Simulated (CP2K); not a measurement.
# GFN2-xTB run of C3H5N (SMILES CC1=CN1)

Aim: the energy difference between two shapes of C3H5N at GFN2-xTB, from 2 runs. 

The calculation is run with CP2K 2026.2.

4 further runs of the same task are left out: 2 that didn't finish, 2 set aside as unsound or not needed.

### 1 The structure to begin with

C3H5N has 9 atoms, charge 0, and is taken as a singlet. As SMILES, `CC1=CN1`. The coordinates come from a GFN2-xTB relaxation.

Bond lengths: C1–C2 1.458 Å, C2–C3 1.285 Å, C2–N4 1.484 Å, C3–N4 1.497 Å, C1–H5 1.090 Å, C1–H6 1.091 Å, C1–H7 1.088 Å, C3–H8 1.057 Å, N4–H9 1.032 Å. Some angles: C1–C2–C3 157.4°, C1–C2–N4 137.5°, C3–C2–N4 65.0°, C2–C3–N4 64.0°, C2–N4–C3 51.0°, C2–C1–H5 109.7°, C2–C1–H6 109.8°, C2–C1–H7 110.3°, C2–C3–H8 158.1°, N4–C3–H8 137.8°.

### 2 Energy and forces at GFN2-xTB

Input file job.inp:

```
&GLOBAL
  PROJECT_NAME job
  RUN_TYPE ENERGY_FORCE
  PRINT_LEVEL MEDIUM
&END

&FORCE_EVAL
  METHOD Quickstep
  &DFT
    CHARGE 0
    MULTIPLICITY 1
    &QS
      METHOD XTB
      EPS_DEFAULT 1.0E-10
      &XTB
        GFN_TYPE TBLITE
        &TBLITE
          METHOD GFN2
        &END
        CHECK_ATOMIC_CHARGES F
      &END
    &END
    &POISSON
      PERIODIC NONE
      POISSON_SOLVER ANALYTIC
    &END
    &SCF
      SCF_GUESS ATOMIC
      EPS_SCF 1.0E-06
      MAX_SCF 150
      ADDED_MOS 8
      &DIAGONALIZATION
        ALGORITHM STANDARD
      &END
      &MIXING
        METHOD DIRECT_P_MIXING
        ALPHA 0.4
      &END
      &SMEAR ON
        METHOD FERMI_DIRAC
        ELECTRONIC_TEMPERATURE [K] 300
      &END
    &END
    &PRINT
      &MOMENTS
        PERIODIC F
        REFERENCE COM
        MAX_MOMENT 1
      &END
      &MO ON
        ENERGIES T
        OCCUPATION_NUMBERS T
        NDIGITS 6
        &EACH
          QS_SCF 0
        &END
        ADD_LAST NUMERIC
      &END
      &HIRSHFELD OFF
      &END
    &END
  &END
  &SUBSYS
    &CELL
      ABC [angstrom] 18.3 20 19.3
      PERIODIC NONE
    &END
    &COORD
      C      0.168220     1.027170    -0.778040
      C      0.018960    -0.219090    -0.036360
      C      0.374140    -1.335540     0.490570
      N     -1.033120    -0.900560     0.758250
      H     -0.544970     1.052170    -1.602040
      H     -0.046250     1.873830    -0.124500
      H      1.180020     1.115160    -1.168630
      H      1.013370    -2.132030     0.764640
      H     -1.130380    -0.481100     1.696110
    &END
    &TOPOLOGY
      &CENTER_COORDINATES
      &END
    &END
  &END
  &PRINT
    &FORCES ON
    &END
  &END
&END
```

The run is started by

```bash
$ OMP_NUM_THREADS=1 cp2k.psmp -i job.inp > job.out 2>&1
```

What it wrote:

```text
CP2K| version string:                                       CP2K version 2026.2
[...]
 GLOBAL| Method name                                                        CP2K
[...]
 GLOBAL| Run type                                                   ENERGY_FORCE
[...]
                             - Atoms:                                          9
[...]
                             - Spherical basis functions:                     21
[...]
 Number of electrons:                                                         22
[...]
  *** SCF run converged in    12 steps ***
[...]
  Fermi energy:                                                -0.24163042411356
[...]
 TB_DIPOLE| Moment [Debye]          1.32437011       1.23167565      -0.68134199
 TB_DIPOLE| Derivative [a.u.]       0.00000000       0.00000000       0.00000000
[...]
 ENERGY| Total FORCE_EVAL ( QS ) energy [hartree]            -11.768808496022817
 FORCES| Atomic forces [hartree/bohr]
 FORCES|   Atom     x               y               z               |f|
 FORCES|      1 -1.16862960E-04 -3.06947422E-04  1.27062855E-04   3.52162804E-04
 FORCES|      2  3.29300010E-04  4.60493710E-04 -1.71445090E-04   5.91511938E-04
 FORCES|      3 -3.19634652E-04 -1.13339367E-05  1.41603535E-04   3.49780402E-04
 FORCES|      4 -1.45267666E-05 -3.02732204E-04 -7.18450759E-05   3.11479581E-04
 FORCES|      5  9.00831530E-06  4.92948266E-06  1.97713330E-05   2.22790295E-05
 FORCES|      6  5.63251565E-05  2.97573976E-05  8.60177347E-06   6.42807628E-05
 FORCES|      7 -7.89211840E-06  2.96516095E-05 -6.08335074E-05   6.81338323E-05
 FORCES|      8 -2.79615472E-05  8.46283815E-05 -9.50270834E-06   8.96332112E-05
 FORCES|      9  9.22445620E-05  1.15529812E-05  1.65868845E-05   9.44333380E-05
 FORCES| Sum     5.01036929E-17  1.16287459E-16 -9.23672488E-17
 FORCES| Total atomic force                                       1.56731815E-16
[...]
```

It took 0.2 s on 1 thread of Arm Neoverse V2, shared host.

### 3 The distorted shape

Input file molecule.inp:

```
&GLOBAL
   PROJECT molecule
   RUN_TYPE ENERGY_FORCE
   PRINT_LEVEL MEDIUM
&END GLOBAL

&FORCE_EVAL
   METHOD QS
   &DFT
      &QS
         METHOD XTB
         EPS_DEFAULT 1.0E-10
         &XTB
            GFN_TYPE TBLITE
            &TBLITE
               METHOD GFN2
            &END TBLITE
            CHECK_ATOMIC_CHARGES F
         &END XTB
      &END QS
      &POISSON
         PERIODIC NONE
         POISSON_SOLVER ANALYTIC
      &END POISSON
      &SCF
         SCF_GUESS ATOMIC
         EPS_SCF 1.0E-06
         MAX_SCF 150
         ADDED_MOS 8
         &DIAGONALIZATION
            ALGORITHM STANDARD
         &END DIAGONALIZATION
         &MIXING
            METHOD DIRECT_P_MIXING
            ALPHA 0.4
         &END MIXING
         &SMEAR ON
            METHOD FERMI_DIRAC
            ELECTRONIC_TEMPERATURE [K] 300
         &END SMEAR
      &END SCF
      &PRINT
         &MOMENTS
            PERIODIC F
            REFERENCE COM
            MAX_MOMENT 1
         &END MOMENTS
         &MO ON
            ENERGIES T
            OCCUPATION_NUMBERS T
            NDIGITS 6
            &EACH
               QS_SCF 0
            &END EACH
            ADD_LAST NUMERIC
         &END MO
         &HIRSHFELD OFF
         &END HIRSHFELD
      &END PRINT
   &END DFT
   &SUBSYS
      &CELL
         ABC 18.1 19.9 19.2
         PERIODIC NONE
      &END CELL
      &COORD
         C      0.146248     0.961588    -0.832679
         C     -0.047245    -0.236812    -0.026821
         C      0.308422    -1.320515     0.428269
         N     -1.006174    -0.935650     0.654336
         H     -0.588269     1.173360    -1.616089
         H     -0.032062     1.818297    -0.167068
         H      1.140735     1.209041    -1.109789
         H      0.889414    -2.098259     0.717100
         H     -0.931814    -0.615930     1.559755
      &END COORD
      &TOPOLOGY
         &CENTER_COORDINATES
         &END CENTER_COORDINATES
      &END TOPOLOGY
   &END SUBSYS
   &PRINT
      &FORCES ON
      &END FORCES
   &END PRINT
&END FORCE_EVAL
```

The run is started by

```bash
$ OMP_NUM_THREADS=1 cp2k.psmp -i molecule.inp > molecule.out 2>&1
```

What it wrote:

```text
CP2K| version string:                                       CP2K version 2026.2
[...]
 GLOBAL| Method name                                                        CP2K
[...]
 GLOBAL| Run type                                                   ENERGY_FORCE
[...]
                             - Atoms:                                          9
[...]
                             - Spherical basis functions:                     21
[...]
 Number of electrons:                                                         22
[...]
  *** SCF run converged in    12 steps ***
[...]
  Fermi energy:                                                -0.22641573570127
[...]
 TB_DIPOLE| Moment [Debye]          1.21699400       1.17505553      -0.39705575
 TB_DIPOLE| Derivative [a.u.]       0.00000000       0.00000000       0.00000000
[...]
 ENERGY| Total FORCE_EVAL ( QS ) energy [hartree]            -11.723968937724440
 FORCES| Atomic forces [hartree/bohr]
 FORCES|   Atom     x               y               z               |f|
 FORCES|      1 -1.84560894E-02  3.44897932E-02  2.17885253E-02   4.47762538E-02
 FORCES|      2  4.66540036E-02  1.15676953E-01 -1.04691043E-01   1.62843385E-01
 FORCES|      3  8.84826804E-02 -8.61435641E-02 -9.46450293E-03   1.23852635E-01
 FORCES|      4 -1.25044850E-01 -3.14414235E-02  2.36506854E-02   1.31088262E-01
 FORCES|      5  4.90143183E-03 -1.52111719E-02 -2.28847926E-03   1.61443774E-02
 FORCES|      6 -8.10564768E-03  2.17916361E-03  8.98743694E-03   1.22973290E-02
 FORCES|      7  1.81207188E-02 -1.50693066E-02 -1.54501739E-02   2.81807083E-02
 FORCES|      8  2.64007695E-02 -2.81823803E-02  1.00925792E-02   3.99137488E-02
 FORCES|      9 -3.29530173E-02  2.37019365E-02  6.73749718E-02   7.86579301E-02
 FORCES| Sum    -1.24900090E-16 -5.55111512E-17  1.80411242E-16
 FORCES| Total atomic force                                       2.26339869E-16
[...]
```

It took 0.2 s on 1 thread of Arm Neoverse V2, shared host.

### 4 What came out

At GFN2-xTB:

| quantity | value |
| --- | --- |
| first shape: total energy | -11.76881 Eh |
| first shape: dipole moment (from atomic charges alone) | 1.93 D |
| first shape: HOMO energy | -9.19 eV |
| first shape: LUMO energy | -5.68 eV |
| first shape: HOMO–LUMO gap | 3.51 eV |
| first shape: largest force on an atom | 0.030 eV/Å |
| distorted shape: total energy | -11.72397 Eh |
| distorted shape: dipole moment (from atomic charges alone) | 1.74 D |
| distorted shape: HOMO energy | -8.86 eV |
| distorted shape: LUMO energy | -5.27 eV |
| distorted shape: HOMO–LUMO gap | 3.60 eV |
| distorted shape: largest force on an atom | 8.374 eV/Å |
| energy change with the atoms displaced | 1.220 eV |

**Reading.** With the atoms displaced the energy rises by 1.22 eV (118 kJ/mol). The dipole (first shape) comes from point charges on the atoms alone, without atomic dipoles, so it is partial. The dipole (distorted shape) comes from point charges on the atoms alone, without atomic dipoles, so it is partial.
